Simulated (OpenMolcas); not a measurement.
**doublet PH+: a chain of runs**

Wanted: a series of 9 runs (ROHF/cc-pVTZ, CASSCF(5,5)/cc-pVTZ, CASPT2(5,5)/cc-pVTZ, CASPT2[IPEA 0](5,5)/cc-pVTZ, SC-NEVPT2(5,5)/cc-pVTZ, PC-NEVPT2(5,5)/cc-pVTZ, MC-PDFT[tPBE](5,5)/cc-pVTZ, MC-PDFT[ftPBE](5,5)/cc-pVTZ, and more) of doublet PH+. 

The results are computed with OpenMolcas 26.06.

### 1 The structure to begin with

PH+: 2 atoms, total charge +1, spin state doublet. As SMILES of the parent species, `[PH]`. The shape is that of a PBE0-D4/def2-TZVP optimisation. That shape belongs to the parent species and isn't relaxed for this state.

Bond lengths: P1–H2 1.428 Å.

### 2 A single-point energy at ROHF/cc-pVTZ (run 1)

Contents of step1.inp:

```
&GATEWAY
BasLib=$CurrDir
Coord
2
angstrom
P        0.000000       0.000000      -0.014610
H        0.000000       0.000000       1.413680
Basis=cc-pVTZ
Group=NoSym
&SEWARD
&SCF
UHF
Charge=1
Spin=2
PrOrbitals=1 1
&RASSCF
FileOrb=$Project.UnaOrb
Spin=2
Nactel=1 0 0
Inactive=7
Ras2=1
OutOrbitals=Canonical
OrbListing=NoCore
```

The basis set cc-pVTZ is read from a file made from the Basis Set Exchange's data (not shown).

On the command line:

```
$ export MOLCAS_MEM=1860
$ pymolcas step1.inp > step1.log
```

Log:

```text
--- Start Module: gateway ---
[...]
--- Stop Module: gateway /rc=_RC_ALL_IS_WELL_ ---
[...]
      Basis functions           48
[...]
--- Start Module: scf ---
[...]
       Convergence after  21 Iterations
[...]
::    Total SCF energy                               -340.9427176692
[...]
      Total spin, S                                     0.5082790228
[...]
--- Stop Module: scf /rc=_RC_ALL_IS_WELL_ ---
[...]
--- Start Module: rasscf ---
[...]
      Number of active orbitals                  1
[...]
      Spin quantum number                      0.5
[...]
      Active orbitals                            1
[...]
      Number of CSFs                             1
[...]
      Number of root(s) required                 1
[...]
      Convergence after  7 iterations
[...]
      printout of CI-coefficients larger than  0.05 for root  1
      energy=    -340.937107
      conf/sym  1     Coeff  Weight
             1  u   1.00000 1.00000
      Natural orbitals and occupation numbers for root  1
      sym 1:   1.000000
      ************************************************************************************************************************
      *                                                    Final results                                                     *
[...]
::    RASSCF root number  1 Total energy:   -340.93710708
[...]
      Total electronic charge=   15.000000
      Total            charge=    1.000000
[...]
      Dipole Moment (debye):
      Origin of the operator (angstrom)=    0.0000    0.0000    0.0304
                   X=  1.8484E-10               Y=  1.5717E-09               Z=  9.7011E-01           Total=  9.7011E-01
      Center of Charge (angstrom)
[...]
--- Stop Module: rasscf /rc=_RC_ALL_IS_WELL_ ---
[...]
```

Wall time 5.4 s (1 thread of AMD EPYC 7R43 (Zen 3), shared host); peak memory 0.38 GiB.

### 3 A single-point energy at CASSCF(5,5)/cc-pVTZ (run 2)

Contents of step2.inp:

```
* HP CASSCF
>>> EXPORT MOLCAS_PRINT=2

&GATEWAY
  BasLib
  $CurrDir
  Coord
  2
  angstrom
  P        0.000000       0.000000      -0.014610
  H        0.000000       0.000000       1.413680
  Basis
  cc-pVTZ
  Group
  NoSym

&SEWARD

&RASSCF
  FileOrb
  $CurrDir/step1.RasOrb
  Spin
  2
  Nactel
  5 0 0
  Inactive
  5
  Ras2
  5
  OrbListing
  NoCore
```

The basis set cc-pVTZ is read from a file made from the Basis Set Exchange's data (not shown).

On the command line:

```
$ export MOLCAS_MEM=1860
$ pymolcas step2.inp > step2.log
```

Log:

```text
--- Start Module: gateway ---
[...]
--- Stop Module: gateway /rc=_RC_ALL_IS_WELL_ ---
--- Start Module: seward ---
[...]
      Basis functions           48
--- Stop Module: seward /rc=_RC_ALL_IS_WELL_ ---
[...]
--- Start Module: rasscf ---
[...]
      Number of active orbitals                  5
[...]
      Spin quantum number                      0.5
[...]
      Active orbitals                            5
[...]
      Number of CSFs                            75
[...]
      Number of root(s) required                 1
[...]
      Convergence after 15 iterations
[...]
      printout of CI-coefficients larger than  0.05 for root  1
      energy=    -340.975990
      conf/sym  11111     Coeff  Weight
             1  22u00  -0.97691 0.95436
            30  20u20  -0.16875 0.02848
            33  20u02  -0.05435 0.00295
            37  udu02  -0.05779 0.00334
            41  02u02  -0.07347 0.00540
      Natural orbitals and occupation numbers for root  1
      sym 1:   1.980578   1.931003   1.000000   0.060803   0.027616
      ************************************************************************************************************************
      *                                                    Final results                                                     *
[...]
::    RASSCF root number  1 Total energy:   -340.97599037
[...]
      Total electronic charge=   15.000000
      Total            charge=    1.000000
[...]
      Dipole Moment (debye):
      Origin of the operator (angstrom)=    0.0000    0.0000    0.0304
                   X=  7.8575E-13               Y=  8.2757E-12               Z=  9.0370E-01           Total=  9.0370E-01
      Center of Charge (angstrom)
[...]
--- Stop Module: rasscf /rc=_RC_ALL_IS_WELL_ ---
[...]
```

Wall time 4.2 s (1 thread of AMD EPYC 7R43 (Zen 3), shared host); peak memory 0.38 GiB.

Runs 3 to 6 aren't shown in full; the table further down has their settings and results.

### 4 A single-point energy at MC-PDFT[tPBE](5,5)/cc-pVTZ (run 7)

Contents of step7.inp:

```
&GATEWAY
  BasLib
  $CurrDir
  Coord
  2
  angstrom
  P        0.000000       0.000000      -0.014610
  H        0.000000       0.000000       1.413680
  Basis
  cc-pVTZ
  Group
  NoSym

&SEWARD

&RASSCF
  FileOrb
  $CurrDir/step2.RasOrb
  Spin
  2
  Nactel
  5 0 0
  Inactive
  5
  Ras2
  5
  OrbListing
  NoCore

&MCPDFT
  KSDFT
  T:PBE
```

The basis set cc-pVTZ is read from a file made from the Basis Set Exchange's data (not shown).

On the command line:

```
$ export MOLCAS_MEM=1860
$ pymolcas step7.inp > step7.log
```

Log:

```text
--- Start Module: gateway ---
[...]
--- Stop Module: gateway /rc=_RC_ALL_IS_WELL_ ---
[...]
      Basis functions           48
[...]
--- Start Module: rasscf ---
[...]
      Number of active orbitals                  5
[...]
      Spin quantum number                      0.5
[...]
      Active orbitals                            5
[...]
      Number of CSFs                            75
[...]
      Number of root(s) required                 1
[...]
      Convergence after  4 iterations
[...]
      printout of CI-coefficients larger than  0.05 for root  1
      energy=    -340.975990
      conf/sym  11111     Coeff  Weight
             1  22u00  -0.97691 0.95436
            30  20u20  -0.16875 0.02848
            33  20u02  -0.05436 0.00295
            37  udu02  -0.05780 0.00334
            41  02u02  -0.07347 0.00540
      Natural orbitals and occupation numbers for root  1
      sym 1:   1.980578   1.931003   1.000000   0.060803   0.027616
      ************************************************************************************************************************
      *                                                    Final results                                                     *
[...]
::    RASSCF root number  1 Total energy:   -340.97599037
[...]
      Total electronic charge=   15.000000
      Total            charge=    1.000000
[...]
      Dipole Moment (debye):
      Origin of the operator (angstrom)=    0.0000    0.0000    0.0304
                   X= -6.0767E-13               Y=  5.3148E-12               Z=  9.0371E-01           Total=  9.0371E-01
      Center of Charge (angstrom)
[...]
--- Stop Module: rasscf /rc=_RC_ALL_IS_WELL_ ---
[...]
--- Start Module: mcpdft ---
[...]
::    MCPDFT root number  1 Total energy:   -341.34055101
--- Stop Module: mcpdft /rc=_RC_ALL_IS_WELL_ ---
[...]
```

Wall time 3.9 s (1 thread of AMD EPYC 7R43 (Zen 3), shared host); peak memory 0.38 GiB.

Run 8 isn't shown in full; the table further down has it.

### 5 The energy at MRCI(5,5)/cc-pVTZ (run 9)

Contents of step9.inp:

```
>>> EXPORT MOLCAS_PRINT=2
&GATEWAY
BasLib=$CurrDir
Coord
2
angstrom
P        0.000000       0.000000      -0.014610
H        0.000000       0.000000       1.413680
Basis=cc-pVTZ
Group=NoSym
&SEWARD
&RASSCF
FileOrb=$CurrDir/step2.RasOrb
Spin=2
Nactel=5 0 0
Inactive=5
Ras2=5
OrbListing=NoCore
&MOTRA
LumOrb
Frozen=5
&GUGA
Electrons=5
Spin=2
Inactive=0
Active=5
CIAll=1
&MRCI
SDCI
```

The basis set cc-pVTZ is read from a file made from the Basis Set Exchange's data (not shown).

On the command line:

```
$ export MOLCAS_MEM=1860
$ pymolcas step9.inp > step9.log
```

Log:

```text
[...]
      Basis functions           48
[...]
      Number of active orbitals                  5
[...]
      Spin quantum number                      0.5
[...]
      Active orbitals                            5
[...]
      Number of CSFs                            75
[...]
      Number of root(s) required                 1
[...]
      Convergence after  4 iterations
[...]
      printout of CI-coefficients larger than  0.05 for root  1
      energy=    -340.975990
      conf/sym  11111     Coeff  Weight
             1  22u00  -0.97691 0.95436
            30  20u20  -0.16875 0.02848
            33  20u02  -0.05436 0.00295
            37  udu02  -0.05780 0.00334
            41  02u02  -0.07347 0.00540
      Natural orbitals and occupation numbers for root  1
      sym 1:   1.980578   1.931003   1.000000   0.060803   0.027616
      ************************************************************************************************************************
      *                                                    Final results                                                     *
[...]
::    RASSCF root number  1 Total energy:   -340.97599037
[...]
      Dipole Moment (debye):
      Origin of the operator (angstrom)=    0.0000    0.0000    0.0304
                   X= -6.0767E-13               Y=  5.3148E-12               Z=  9.0371E-01           Total=  9.0371E-01
      Center of Charge (angstrom)
[...]
       (But an ACPF correction will be computed)
       USE THE DEFAULT ACPF G-VALUE GFAC=  0.40000000000000002
[...]
                      CI ENERGY:  -341.05976011
[...]
                ACPF CORRECTION:    -0.00244779
[...]
      Total electronic charge=   15.000000
      Total            charge=    1.000000
[...]
     ACPF CORRECTION:     -0.00244779
[...]
  CI State   1     Total energy:   -341.05976011     QDav:     -0.00416070     QACPF:     -0.00244779
[...]
```

Run time: 5.1 s. Hardware: 1 thread of AMD EPYC 7R43 (Zen 3), shared host; peak memory 0.38 GiB.

### 6 All runs side by side

```tsv
run	level	active rule	inactive	energy (Eh)	wall time
1	ROHF/cc-pVTZ	–	–	-340.937107	5.4 s
2	CASSCF(5,5)/cc-pVTZ	full valence	5	-340.975990	4.2 s
3	CASPT2(5,5)/cc-pVTZ	full valence	5	-341.043874	3.9 s
4	CASPT2[IPEA 0](5,5)/cc-pVTZ	full valence	5	-341.047800	3.6 s
5	SC-NEVPT2(5,5)/cc-pVTZ	full valence	5	-341.038897	3.9 s
6	PC-NEVPT2(5,5)/cc-pVTZ	full valence	5	-341.039747	3.9 s
7	MC-PDFT[tPBE](5,5)/cc-pVTZ	full valence	5	-341.340551	3.9 s
8	MC-PDFT[ftPBE](5,5)/cc-pVTZ	full valence	5	-341.416944	3.9 s
9	MRCI(5,5)/cc-pVTZ	full valence	5	-341.059760	5.1 s
```

### 7 What came out

```
                              quantity          value
run 9, MRCI(5,5)/cc-pVTZ: total energy  -341.05976 Eh
```

What this shows: Below the ROHF energy at the same shape and in the same basis (cc-pVTZ): CASSCF(5,5) -38.9 mEh; CASPT2(5,5) -106.8 mEh; CASPT2[IPEA 0](5,5) -110.7 mEh; SC-NEVPT2(5,5) -101.8 mEh; PC-NEVPT2(5,5) -102.6 mEh; MRCI(5,5) -122.7 mEh. Active-space methods hold only the correlation inside their space unless a perturbation or CI step follows. All runs together took 38 s, the longest 5.4 s.
